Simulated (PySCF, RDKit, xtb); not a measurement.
# Which structure has the formula AlNH4S?, part 2 of 3

Only the formula AlNH4S is given. Aim: find the structure of lowest free energy at 298.15 K, then its properties.

xtb, the unnamed code and PySCF; isolated molecules. The steps go on from the part before.

### 5 Relaxing the best candidates

3 candidates are relaxed at B3LYP-D4/def2-SVP (chosen among the lowest in one piece). The first, c452a:

Contents of run.py:

```python
from pyscf import gto, dft
from pyscf.geomopt.geometric_solver import kernel as optimise

molecule = gto.M(
    atom='''
Al      -0.904721      -0.457873       0.328230
N       -2.401357      -0.877314       1.173446
S        0.973100      -0.069540       1.390873
H       -2.528047      -0.939747       2.177801
H       -3.287689      -1.089591       0.732598
H       -0.841274      -0.346500      -1.194752
H        1.598659       0.201797       0.245605
''',
    max_memory=3720,
    basis='def2-svp',
    verbose=3,
)

mf = dft.RKS(molecule)
mf.xc = 'b3lyp'
mf = mf.density_fit(auxbasis='def2-universal-jkfit')
mf.max_cycle = 100
mf.disp = 'd4'
mf.grids.level = 3
mf.conv_tol = 1e-09
converged, mol_eq = optimise(mf, maxsteps=120, convergence_set='GAU')
print('converged:', converged)
print(mol_eq.tostring())

mf.reset(mol_eq)
molecule = mol_eq
mf.kernel()
if not mf.converged:
    mf = mf.newton().run(mf.mo_coeff, mf.mo_occ)
etot = mf.e_tot
print('E = %.10f Eh' % etot)
```

Launch:

```bash
OMP_NUM_THREADS=2 python run.py
```

The log of the run:

```text
#|     Arguments passed to driver run_optimizer():      |#
convergence_set           GAU
maxiter                   120
----------------------------------------------------------
Custom engine selected.
Bonds will be generated from interatomic distances less than 1.20 times sum of covalent radii
21 internal coordinates being used (instead of 21 Cartesians)
Internal coordinate system (atoms numbered from 1):
Distance 1-2
Distance 1-3
Distance 1-6
Distance 2-4
Distance 2-5
Distance 3-7
Angle 2-1-6
Angle 3-1-6
Angle 1-2-5
Angle 4-2-5
Angle 1-3-7
Out-of-Plane 1-2-3-6
Out-of-Plane 2-1-4-5
Dihedral 3-1-2-4
Dihedral 3-1-2-5
Dihedral 6-1-2-4
Dihedral 6-1-2-5
Dihedral 2-1-3-7
Dihedral 6-1-3-7
Translation-X 1-7
Translation-Y 1-7
Translation-Z 1-7
Rotation-A 1-7
Rotation-B 1-7
Rotation-C 1-7
> ===== Optimization Info: ====
> Job type: Energy minimization
> Maximum number of optimization cycles: 120
> Initial / maximum trust radius (Angstrom): 0.100 / 0.300
> Convergence Criteria:
> Will converge when all 5 criteria are reached:
>  |Delta-E| < 1.00e-06
>  RMS-Grad  < 3.00e-04
>  Max-Grad  < 4.50e-04
>  RMS-Disp  < 1.20e-03
>  Max-Disp  < 1.80e-03
> === End Optimization Info ===

Geometry optimization cycle 1
Cartesian coordinates (Angstrom)
 Atom        New coordinates             dX        dY        dZ
  Al  -0.904721  -0.457873   0.328230    0.000000  0.000000  0.000000
   N  -2.401357  -0.877314   1.173446    0.000000  0.000000  0.000000
   S   0.973100  -0.069540   1.390873   -0.000000  0.000000  0.000000
   H  -2.528047  -0.939747   2.177801    0.000000  0.000000  0.000000
   H  -3.287689  -1.089591   0.732598    0.000000  0.000000  0.000000
   H  -0.841274  -0.346500  -1.194752    0.000000  0.000000  0.000000
   H   1.598659   0.201797   0.245605    0.000000  0.000000  0.000000

WARN: Mole.unit (angstrom) is changed to Bohr

converged SCF energy = -697.655252051722
--------------- DFRKS_Scanner gradients ---------------
         x                y                z
0 Al    -0.0000194506     0.0006438913    -0.0089119656
1 N    -0.0011442176    -0.0003194530    -0.0036478901
2 S     0.0045349772     0.0021232697    -0.0131540632
3 H    -0.0017994254    -0.0001305848    -0.0021988040
4 H     0.0016715406     0.0001866151     0.0040419267
5 H     0.0020951745    -0.0003645494     0.0147887326
6 H    -0.0053499108    -0.0021811920     0.0091183912
----------------------------------------------
cycle 1: E = -697.655252052  dE = -697.655  norm(grad) = 0.025684
Step    0 : Gradient = 9.708e-03/1.494e-02 (rms/max) Energy = -697.6552520517
Hessian Eigenvalues: 2.30000e-02 2.30000e-02 2.65271e-02 ... 2.86970e-01 4.52703e-01 4.55698e-01

Geometry optimization cycle 2
Cartesian coordinates (Angstrom)
 Atom        New coordinates             dX        dY        dZ
  Al  -0.922312  -0.456657   0.250067   -0.017591  0.001216 -0.078163
   N  -2.370660  -0.869158   1.177789    0.030697  0.008156  0.004343
   S   0.887122  -0.088712   1.445351   -0.085978 -0.019172  0.054478
   H  -2.429132  -0.919819   2.191357    0.098915  0.019928  0.013556
   H  -3.278193  -1.087256   0.775919    0.009496  0.002335  0.043321
   H  -0.884005  -0.350723  -1.323802   -0.042731 -0.004223 -0.129050
   H   1.606689   0.196670   0.334429    0.008030 -0.005127  0.088824
converged SCF energy = -697.656651090627
--------------- DFRKS_Scanner gradients ---------------
         x                y                z
0 Al    -0.0019342807    -0.0002830811    -0.0022424841
1 N     0.0033353528     0.0006611279     0.0013323087
2 S    -0.0005067489    -0.0003532166     0.0017143541
3 H    -0.0008114178    -0.0000444159     0.0006058745
4 H    -0.0002467165    -0.0001613610    -0.0000448693
5 H     0.0015556702     0.0004640131    -0.0005242858
6 H    -0.0013869361    -0.0002376216    -0.0008517076
----------------------------------------------
cycle 2: E = -697.656651091  dE = -0.00139904  norm(grad) = 0.005678
Step    1 : Displace = 9.023e-02/1.357e-01 (rms/max) Trust = 1.000e-01 (=) Grad = 2.146e-03/3.652e-03 (rms/max) E (change) = -697.6566510906 (-1.399e-03) Quality = 0.822
Hessian Eigenvalues: 2.29547e-02 2.30002e-02 2.65265e-02 ... 2.89608e-01 4.53374e-01 4.56213e-01

Geometry optimization cycle 3
Cartesian coordinates (Angstrom)
 Atom        New coordinates             dX        dY        dZ
  Al  -0.917780  -0.457966   0.280612    0.004532 -0.001308  0.030545
   N  -2.388524  -0.873373   1.173978   -0.017864 -0.004215 -0.003811
   S   0.920891  -0.077676   1.433286    0.033769  0.011036 -0.012065
   H  -2.452785  -0.928870   2.186549   -0.023653 -0.009050 -0.004807
   H  -3.290184  -1.086317   0.756035   -0.011991  0.000939 -0.019885
   H  -0.903860  -0.358555  -1.298088   -0.019854 -0.007832  0.025714
   H   1.641535   0.204581   0.319113    0.034846  0.007911 -0.015316
converged SCF energy = -697.656852782317
--------------- DFRKS_Scanner gradients ---------------
         x                y                z
0 Al    -0.0012819386    -0.0004285589     0.0020080302
1 N    -0.0001651497    -0.0001108991    -0.0003642306
2 S     0.0000881794    -0.0001756330     0.0010600107
3 H     0.0007044852     0.0003323055     0.0002085656
4 H    -0.0007976520    -0.0002637419    -0.0003247396
5 H     0.0008185665     0.0003303840    -0.0012945391
6 H     0.0006316571     0.0003258734    -0.0012855156
----------------------------------------------
cycle 3: E = -697.656852782  dE = -0.000201692  norm(grad) = 0.00364252
Step    2 : Displace = 3.058e-02/3.884e-02 (rms/max) Trust = 1.414e-01 (+) Grad = 1.377e-03/2.421e-03 (rms/max) E (change) = -697.6568527823 (-2.017e-04) Quality = 0.849
Hessian Eigenvalues: 2.27525e-02 2.30005e-02 2.65271e-02 ... 3.18804e-01 4.52884e-01 4.57430e-01

Geometry optimization cycle 4
Cartesian coordinates (Angstrom)
 Atom        New coordinates             dX        dY        dZ
  Al  -0.916324  -0.456896   0.275049    0.001456  0.001070 -0.005563
   N  -2.383396  -0.871754   1.175232    0.005129  0.001619  0.001254
   S   0.918229  -0.075972   1.432605   -0.002662  0.001704 -0.000681
   H  -2.456711  -0.932917   2.186613   -0.003926 -0.004047  0.000063
   H  -3.283335  -1.082536   0.754805    0.006849  0.003781 -0.001230
   H  -0.917088  -0.362888  -1.299927   -0.013229 -0.004333 -0.001839
   H   1.647990   0.203698   0.326722    0.006455 -0.000883  0.007609
converged SCF energy = -697.656907343145
--------------- DFRKS_Scanner gradients ---------------
         x                y                z
0 Al    -0.0008355216    -0.0002258151     0.0003662080
1 N    -0.0001167890    -0.0000664493    -0.0004205062
2 S     0.0004037668     0.0000009653     0.0002105776
3 H    -0.0000662598     0.0001080340    -0.0000112668
4 H     0.0000641157    -0.0000620096     0.0003972881
5 H     0.0005214301     0.0001804080    -0.0002820236
6 H     0.0000283295     0.0000797370    -0.0002554576
----------------------------------------------
cycle 4: E = -697.656907343  dE = -5.45608e-05  norm(grad) = 0.00138702
Step    3 : Displace = 8.166e-03/1.406e-02 (rms/max) Trust = 2.000e-01 (+) Grad = 5.242e-04/9.398e-04 (rms/max) E (change) = -697.6569073431 (-5.456e-05) Quality = 1.371
Hessian Eigenvalues: 2.13090e-02 2.30016e-02 2.65263e-02 ... 2.93747e-01 4.53221e-01 4.75218e-01

Geometry optimization cycle 5
Cartesian coordinates (Angstrom)
 Atom        New coordinates             dX        dY        dZ
  Al  -0.915128  -0.455687   0.270518    0.001196  0.001209 -0.004531
   N  -2.379424  -0.870424   1.175279    0.003972  0.001331  0.000048
   S   0.914105  -0.073236   1.433735   -0.004124  0.002737  0.001130
   H  -2.454134  -0.937048   2.186137    0.002577 -0.004132 -0.000475
   H  -3.278789  -1.078294   0.751685    0.004546  0.004241 -0.003120
   H  -0.933520  -0.368419  -1.302893   -0.016431 -0.005531 -0.002966
   H   1.656348   0.201544   0.336044    0.008358 -0.002154  0.009323
converged SCF energy = -697.656926491328
--------------- DFRKS_Scanner gradients ---------------
         x                y                z
0 Al    -0.0002536340    -0.0000391588    -0.0002333168
1 N     0.0001292988     0.0000255690    -0.0001912072
2 S     0.0002211475     0.0000055863    -0.0001061652
3 H    -0.0000903252     0.0000478760     0.0000094464
4 H     0.0000331941    -0.0000423624     0.0001790973
5 H     0.0000812173     0.0000193080     0.0001827484
6 H    -0.0001216053     0.0000021885     0.0001621877
----------------------------------------------
cycle 5: E = -697.656926491  dE = -1.91482e-05  norm(grad) = 0.000601179
Step    4 : Displace = 9.323e-03/1.763e-02 (rms/max) Trust = 2.828e-01 (+) Grad = 2.272e-04/3.468e-04 (rms/max) E (change) = -697.6569264913 (-1.915e-05) Quality = 1.141
Hessian Eigenvalues: 1.87811e-02 2.30061e-02 2.65286e-02 ... 3.09608e-01 4.53298e-01 4.74872e-01

Geometry optimization cycle 6
Cartesian coordinates (Angstrom)
 Atom        New coordinates             dX        dY        dZ
  Al  -0.914501  -0.455336   0.271201    0.000627  0.000351  0.000682
   N  -2.379176  -0.870416   1.175538    0.000248  0.000008  0.000259
   S   0.914183  -0.071283   1.433937    0.000077  0.001953  0.000203
   H  -2.455087  -0.939597   2.186101   -0.000953 -0.002548 -0.000037
   H  -3.277933  -1.076725   0.749733    0.000855  0.001569 -0.001952
   H  -0.936576  -0.369763  -1.302749   -0.003056 -0.001345  0.000143
   H   1.658624   0.199720   0.336432    0.002276 -0.001825  0.000388
converged SCF energy = -697.656928098092
--------------- DFRKS_Scanner gradients ---------------
         x                y                z
0 Al    -0.0000192818     0.0000083504    -0.0000705211
1 N     0.0000446572     0.0000148742    -0.0001060491
2 S     0.0000423364    -0.0000338057    -0.0000422095
3 H    -0.0000573548     0.0000344892     0.0000118874
4 H     0.0000146278    -0.0000345561     0.0000931028
5 H    -0.0000138881    -0.0000041596     0.0000586068
6 H    -0.0000122919     0.0000329960     0.0000585878
----------------------------------------------
cycle 6: E = -697.656928098  dE = -1.60676e-06  norm(grad) = 0.000215888
Step    5 : Displace = 2.340e-03/3.403e-03 (rms/max) Trust = 3.000e-01 (+) Grad = 8.160e-05/1.160e-04 (rms/max) E (change) = -697.6569280981 (-1.607e-06) Quality = 1.377
Hessian Eigenvalues: 1.15725e-02 2.29987e-02 2.65251e-02 ... 3.01130e-01 4.53145e-01 4.71081e-01

Geometry optimization cycle 7
Cartesian coordinates (Angstrom)
 Atom        New coordinates             dX        dY        dZ
  Al  -0.914136  -0.455084   0.272107    0.000365  0.000252  0.000907
   N  -2.379222  -0.870644   1.175682   -0.000045 -0.000228  0.000144
   S   0.914197  -0.069177   1.434239    0.000015  0.002105  0.000302
   H  -2.455736  -0.942168   2.186001   -0.000649 -0.002571 -0.000099
   H  -3.277573  -1.075400   0.748108    0.000361  0.001326 -0.001626
   H  -0.937114  -0.370387  -1.302202   -0.000538 -0.000624  0.000547
   H   1.659272   0.196944   0.335780    0.000648 -0.002776 -0.000652
converged SCF energy = -697.656928820799
--------------- DFRKS_Scanner gradients ---------------
         x                y                z
0 Al     0.0000872454     0.0000248384     0.0000468786
1 N    -0.0000035782     0.0000091957    -0.0000127907
2 S    -0.0000504796    -0.0000463854    -0.0000078874
3 H    -0.0000045265     0.0000287482     0.0000096511
4 H    -0.0000107864    -0.0000277642    -0.0000022943
5 H    -0.0000430935    -0.0000109051    -0.0000221897
6 H     0.0000234176     0.0000393750    -0.0000072088
----------------------------------------------
cycle 7: E = -697.656928821  dE = -7.22707e-07  norm(grad) = 0.00014799
Step    6 : Displace = 1.891e-03/2.837e-03 (rms/max) Trust = 3.000e-01 (=) Grad = 5.593e-05/1.021e-04 (rms/max) E (change) = -697.6569288208 (-7.227e-07) Quality = 1.489
Hessian Eigenvalues: 6.25181e-03 2.29469e-02 2.65197e-02 ... 3.12193e-01 4.53058e-01 4.78974e-01

Geometry optimization cycle 8
Cartesian coordinates (Angstrom)
 Atom        New coordinates             dX        dY        dZ
  Al  -0.913986  -0.454891   0.272835    0.000151  0.000193  0.000728
   N  -2.379366  -0.871069   1.175685   -0.000144 -0.000425  0.000003
   S   0.914076  -0.066898   1.434558   -0.000121  0.002279  0.000319
   H  -2.456318  -0.944958   2.185772   -0.000582 -0.002790 -0.000229
   H  -3.277503  -1.074195   0.746838    0.000070  0.001205 -0.001269
   H  -0.936458  -0.370679  -1.301616    0.000656 -0.000291  0.000586
   H   1.659541   0.193336   0.334890    0.000268 -0.003607 -0.000891
converged SCF energy = -697.656929296156
--------------- DFRKS_Scanner gradients ---------------
         x                y                z
0 Al     0.0001013623     0.0000229260     0.0000741473
1 N    -0.0000361199     0.0000056422     0.0000538108
2 S    -0.0000684219    -0.0000357138     0.0000128895
3 H     0.0000214406     0.0000174409     0.0000031481
4 H    -0.0000068840    -0.0000151027    -0.0000529929
5 H    -0.0000359169    -0.0000100160    -0.0000481711
6 H     0.0000220684     0.0000308334    -0.0000379274
----------------------------------------------
cycle 8: E = -697.656929296  dE = -4.75357e-07  norm(grad) = 0.000192607
Step    7 : Displace = 2.031e-03/3.279e-03 (rms/max) Trust = 3.000e-01 (=) Grad = 7.280e-05/1.277e-04 (rms/max) E (change) = -697.6569292962 (-4.754e-07) Quality = 1.517
Hessian Eigenvalues: 4.07868e-03 2.27914e-02 2.65175e-02 ... 3.15914e-01 4.53217e-01 4.79432e-01

Geometry optimization cycle 9
Cartesian coordinates (Angstrom)
 Atom        New coordinates             dX        dY        dZ
  Al  -0.914065  -0.454845   0.272963   -0.000079  0.000047  0.000128
   N  -2.379492  -0.871583   1.175431   -0.000126 -0.000514 -0.000254
   S   0.913675  -0.065238   1.434857   -0.000401  0.001660  0.000299
   H  -2.456374  -0.947140   2.185388   -0.000056 -0.002181 -0.000384
   H  -3.277761  -1.073447   0.746294   -0.000258  0.000748 -0.000544
   H  -0.935405  -0.370746  -1.301438    0.001053 -0.000067  0.000179
   H   1.659835   0.189947   0.334522    0.000295 -0.003390 -0.000368
converged SCF energy = -697.656929568456
--------------- DFRKS_Scanner gradients ---------------
         x                y                z
0 Al     0.0000462299     0.0000082474     0.0000362974
1 N    -0.0000386071     0.0000063474     0.0000737249
2 S    -0.0000317301    -0.0000118620     0.0000168890
3 H     0.0000237424     0.0000065556    -0.0000064849
4 H     0.0000080104    -0.0000038914    -0.0000548468
5 H    -0.0000131403    -0.0000056016    -0.0000298629
6 H     0.0000025102     0.0000156077    -0.0000303906
----------------------------------------------
cycle 9: E = -697.656929568  dE = -2.72301e-07  norm(grad) = 0.000133892
Step    8 : Displace = 1.618e-03/2.762e-03 (rms/max) Trust = 3.000e-01 (=) Grad = 5.061e-05/8.346e-05 (rms/max) E (change) = -697.6569295685 (-2.723e-07) Quality = 1.534
Hessian Eigenvalues: 3.36706e-03 2.23845e-02 2.65187e-02 ... 3.06223e-01 4.53493e-01 4.75019e-01

Geometry optimization cycle 10
Cartesian coordinates (Angstrom)
 Atom        New coordinates             dX        dY        dZ
  Al  -0.914201  -0.454965   0.272619   -0.000136 -0.000121 -0.000343
   N  -2.379547  -0.872058   1.175006   -0.000055 -0.000475 -0.000425
   S   0.913186  -0.064627   1.435075   -0.000489  0.000610  0.000218
   H  -2.456039  -0.948326   2.184950    0.000334 -0.001186 -0.000438
   H  -3.278160  -1.073215   0.746297   -0.000399  0.000232  0.000003
   H  -0.934637  -0.370763  -1.301678    0.000768 -0.000018 -0.000241
   H   1.660309   0.187616   0.334779    0.000474 -0.002331  0.000257
converged SCF energy = -697.65692969319
--------------- DFRKS_Scanner gradients ---------------
         x                y                z
0 Al    -0.0000052820    -0.0000031767    -0.0000079895
1 N    -0.0000205878     0.0000092861     0.0000504812
2 S     0.0000056212     0.0000069324     0.0000104201
3 H     0.0000126348    -0.0000004970    -0.0000041622
4 H     0.0000107939    -0.0000001047    -0.0000306309
5 H     0.0000034332    -0.0000019818    -0.0000027810
6 H    -0.0000098507     0.0000048688    -0.0000099466
----------------------------------------------
cycle 10: E = -697.656929693  dE = -1.24733e-07  norm(grad) = 6.94521e-05
Step    9 : Displace = 9.687e-04/1.640e-03 (rms/max) Trust = 3.000e-01 (=) Grad = 2.625e-05/5.530e-05 (rms/max) E (change) = -697.6569296932 (-1.247e-07) Quality = 1.517
Hessian Eigenvalues: 3.36706e-03 2.23845e-02 2.65187e-02 ... 3.06223e-01 4.53493e-01 4.75019e-01
Converged! =D

converged: True
Al         -0.91420115       -0.45496545        0.27261928
N          -2.37954679       -0.87205819        1.17500575
S           0.91318591       -0.06462745        1.43507461
H          -2.45603950       -0.94832591        2.18495023
H          -3.27815966       -1.07321463        0.74629736
H          -0.93463656       -0.37076340       -1.30167841
H           1.66030901        0.18761591        0.33477898
converged SCF energy = -697.656929693156
E = -697.6569296932 Eh
```

It took 30 s on 2 threads of Arm Neoverse V1, shared host; peak memory 0.72 GiB.

Energy change by step (eV): 0.0000, -0.0381, -0.0436, -0.0450, -0.0456, -0.0456, -0.0456, -0.0456, -0.0456, -0.0457.

After the run. Bond lengths: Al1–N2 1.771 Å, Al1–S3 2.201 Å, N2–H4 1.016 Å, N2–H5 1.016 Å, Al1–H6 1.577 Å, S3–H7 1.354 Å. Angles: N2–Al1–S3 117.4°, Al1–N2–H4 125.9°, Al1–N2–H5 124.3°, N2–Al1–H6 120.7°, S3–Al1–H6 121.9°, Al1–S3–H7 93.6°, H4–N2–H5 109.8°.

### 6 The relaxed candidates

```tsv
label	spin	r2SCAN-D4/def2-SVP (kcal/mol)	B3LYP-D4/def2-SVP, relaxed (kcal/mol)	time
c452a	singlet	0.0	0.0	30 s
c561	singlet	1.7	0.3	32 s
c754	singlet	14.9	13.5	67 s
```

c452a: Bond lengths: Al1–N2 1.771 Å, Al1–S3 2.201 Å, N2–H4 1.016 Å, N2–H5 1.016 Å, Al1–H6 1.577 Å, S3–H7 1.354 Å. Angles: N2–Al1–S3 117.4°, Al1–N2–H4 125.9°, Al1–N2–H5 124.3°, N2–Al1–H6 120.7°, S3–Al1–H6 121.9°, Al1–S3–H7 93.6°, H4–N2–H5 109.8°.

c561: Bond lengths: Al1–N2 1.772 Å, Al1–S3 2.200 Å, N2–H4 1.016 Å, N2–H5 1.015 Å, Al1–H6 1.575 Å, S3–H7 1.355 Å. Angles: N2–Al1–S3 120.5°, Al1–N2–H4 123.6°, Al1–N2–H5 126.8°, N2–Al1–H6 120.7°, S3–Al1–H6 118.8°, Al1–S3–H7 95.0°, H4–N2–H5 109.6°.

c754: Bond lengths: Al1–N2 2.072 Å, Al1–S3 2.039 Å, N2–H4 1.027 Å, N2–H5 1.025 Å, Al1–H6 1.584 Å, N2–H7 1.025 Å. Angles: N2–Al1–S3 107.9°, Al1–N2–H4 102.3°, Al1–N2–H5 115.5°, Al1–N2–H7 115.5°, N2–Al1–H6 101.7°, S3–Al1–H6 150.4°, H4–N2–H5 108.1°, H4–N2–H7 108.1°, H5–N2–H7 107.0°.

### 7 Are they minima? Harmonic frequencies

The lowest few go on as finalists. In this search the thermal terms come from GFN2-xTB at its own nearest minimum. The first, c452a:

Contents of start.xyz:

```xyz
7
c452a
Al    -0.914201    -0.454965     0.272619
N     -2.379547    -0.872058     1.175006
S      0.913186    -0.064627     1.435075
H     -2.456039    -0.948326     2.184950
H     -3.278160    -1.073215     0.746297
H     -0.934637    -0.370763    -1.301678
H      1.660309     0.187616     0.334779
```

Launch:

```bash
xtb start.xyz --gfn 2 --ohess tight
```

The log of the run (excerpt; [...] marks lines left out):

```text
[...]
         ::                     SUMMARY                     ::
         :::::::::::::::::::::::::::::::::::::::::::::::::::::
         :: total energy              -9.329430400956 Eh    ::
         :: gradient norm              0.000616381709 Eh/a0 ::
         :: HOMO-LUMO gap              4.333469428753 eV    ::
         ::.................................................::
         :: SCC energy                -9.410455649349 Eh    ::
         :: -> isotropic ES            0.045920790890 Eh    ::
         :: -> anisotropic ES          0.002350277612 Eh    ::
         :: -> anisotropic XC         -0.000001343298 Eh    ::
         :: -> dispersion             -0.003084078013 Eh    ::
         :: repulsion energy           0.081025248393 Eh    ::
         :: add. restraining           0.000000000000 Eh    ::
         :: total charge               0.000000000000 e     ::
         :::::::::::::::::::::::::::::::::::::::::::::::::::::
[...]
          | TOTAL ENERGY               -9.329430400956 Eh   |
          | TOTAL ENTHALPY             -9.284239986212 Eh   |
          | TOTAL FREE ENERGY          -9.320804151940 Eh   |
          | GRADIENT NORM               0.000616391991 Eh/α |
[...]
```

### 8 Thermal terms of the finalists

As xtb prints them, at 298.15 K, with its own treatment of low modes:

```tsv
label	SMILES	spin	lowest mode (cm⁻¹)	zero-point (kcal/mol)	G − E (kcal/mol)
c452a	[NH2][AlH][SH]	singlet	111	23.8	5.4
c561	[NH2][AlH][SH]	singlet	82i	23.7	5.9
c754	[NH3][AlH][S] ‡	singlet	61	27.4	9.0
```

‡ marks the bonded skeleton alone, with all bonds drawn single: no Lewis structure was assigned that passes a check against the bond lengths.

c561 keeps an imaginary mode, so the thermal terms were not taken at a true minimum.

### 9 Energies at the top level

Single points at CCSD(T)/def2-SVP + MP2/def2-TZVPP - MP2/def2-SVP on the refined geometries decide the order.

c452a, CCSD(T)/def2-SVP:

Contents of run.py:

```python
# [NH2][AlH][SH]
from pyscf import gto, scf, cc

mol = gto.M(
    atom='''
Al    -0.914201    -0.454965     0.272619
N     -2.379547    -0.872058     1.175006
S      0.913186    -0.064627     1.435075
H     -2.456039    -0.948326     2.184950
H     -3.278160    -1.073215     0.746297
H     -0.934637    -0.370763    -1.301678
H      1.660309     0.187616     0.334779
''',
    spin=0,
    max_memory=3720,
    verbose=3,
    charge=0,
    basis='def2-svp',
)

mf = scf.RHF(mol)
mf.conv_tol = 1e-09
mf.max_cycle = 100
mf.kernel()
if not mf.converged:
    mf = mf.newton().run(mf.mo_coeff, mf.mo_occ)

mycc = cc.CCSD(mf, frozen=11)
mycc.kernel()
e_t = mycc.ccsd_t()
etot = mycc.e_tot + e_t
print('E = %.10f Eh' % etot)
```

Launch:

```bash
OMP_NUM_THREADS=2 python run.py
```

The log of the run:

```text
converged SCF energy = -696.064217198325
E(CCSD) = -696.4696211908304  E_corr = -0.4054039925058415
CCSD(T) correction = -0.0101502329445518
E = -696.4797714238 Eh
```

Run time: 4.2 s. Hardware: 2 threads of Arm Neoverse V1, shared host; peak memory 0.2 GiB.

(Continued in part 3 of 3.)
